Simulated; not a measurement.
Input for the program: R-SVWN5/def2-TZVPP on CH2 (SMILES [CH2]), 2S+1 = 1, a spin state set in the input, which need not be the lowest, at the other state's geometry.

Input:
```yaml
crystal:
  periodic: [false, false, false]
  atoms:
    - {symbol: C, position_ang: [-0.00036081, 0.10309191, 0.00000000]}
    - {symbol: H, position_ang: [-0.99518589, -0.31276253, 0.00000000]}
    - {symbol: H, position_ang: [0.99735074, -0.30578891, 0.00000000]}
basis:
  gaussian:
    orbitals: def2-TZVPP
hamiltonian:
  xc: {name: SVWN5}
```

The head of its log:

```
Functional definition: SVWN5
[...]
integrals: 0.00 GiB planned
298 factors; their error is unknown
mean field: 0.08 GiB planned
mean field evaluation 1: about -1051.1162 eV, gradient 3.0e1 eV
mean field evaluation 2: about -1048.0775 eV, gradient 3.7e1 eV
```

### Question
What total energy does the run end on?

### Answer
-38.7210 hartree.
